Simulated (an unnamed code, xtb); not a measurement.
**Relative energy of two isomers of C3H2ClNS**

We compare X, `Clc1cnsc1`, a singlet, with Y, `Clc1cscn1`, a singlet. Both are isolated molecules in the gas phase, relaxed with r2SCAN-D4/def2-SVP.

Energies in hartree; the thermal terms are from r2SCAN-D4/def2-SVP harmonic frequencies (ideal gas, rigid rotor, one conformer each, 298.15 K, 1 atm) and include the zero-point energy:

|  | X | Y |
| --- | --- | --- |
| E, CCSD(T)/def2-SVP | −1026.687526 | −1026.697659 |
| E, MP2/def2-SVP | −1026.620390 | −1026.630564 |
| E, MP2/def2-TZVPP | −1027.334828 | −1027.339603 |
| zero-point energy | 0.045565 | 0.045649 |
| H(298 K) − E | 0.051498 | 0.051568 |
| G(298 K) − E | 0.016064 | 0.016176 |

Question: Correct the CCSD(T) difference for the basis set by the MP2 change, then work out ΔE, ΔE₀, ΔH and ΔG for X → Y in kcal/mol (1 Eh = 627.51 kcal/mol) and the equilibrium ratio [Y]/[X].

Answer: 1. Differences Y − X: CCSD(T) −0.010133, MP2 in the small set −0.010174, MP2 in the large set −0.004775 Eh.
2. ΔE = −0.010133 + (−0.004775 − (−0.010174)) = −0.004734 Eh = −2.97 kcal/mol.
3. ΔE₀ = ΔE + ΔZPE = −0.004734 + (+0.000084) Eh = −2.92 kcal/mol.
4. ΔH = ΔE + (+0.000070) Eh = −2.93 kcal/mol.
5. ΔG = ΔE + (+0.000112) Eh = −2.90 kcal/mol, so ΔS = (ΔH − ΔG)/T = −0.4 J/(mol K).
6. kT = 0.9442 mEh, so K = [Y]/[X] = exp(−ΔG/kT) = exp(+4.90) ≈ 130.

Structure Y is favoured at this temperature. An error of 1 kcal/mol in ΔG would change K by a factor of 5.4. The basis-set step is large, which makes the value less sure. Mirror images and further conformers aren't counted.

As drawn, Y has 1 C∷S, 1 C∷N in place of 1 C∷C, 1 N∷S (∷ is an aromatic bond).

Other levels gave ΔE = −2.5 (GFN2-xTB); −5.3 (HF/STO-3G, GFN2-xTB geometries); −6.8 (r2SCAN-D4/def2-SVP//GFN2-xTB); −6.4 (r2SCAN-D4/def2-SVP); −7.4 (HF/def2-SVP); −6.4 (MP2/def2-SVP); −6.4 (CCSD(T)/def2-SVP) kcal/mol. The correlated steps freeze 14 core orbitals. Programs: unnamed code, xtb 6.7.1.

Wall times with 8 atoms in the input: unnamed code (12 runs), 0.25 to 90 s each. They ran on 2 threads of Intel Xeon at 2.7 GHz. The hosts were shared, and the unnamed code was a development build.
